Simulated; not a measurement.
System: As₂Se₃ (P2₁/c, No. 14). Method: PBE-D3(BJ) (plane waves, PAW).

Problem. Give the computed interlayer binding energy and layer repeat distance.

Solution. 
interlayer binding energy: 28.0 meV/Å²
layer repeat distance: 4.855 Å

Note: the relaxation could not lower the start's symmetry, so the cell can be a saddle point above a distorted one; the volume lies 6 % below that of the published cell.

The computed numbers hold no vibrational or temperature effects.
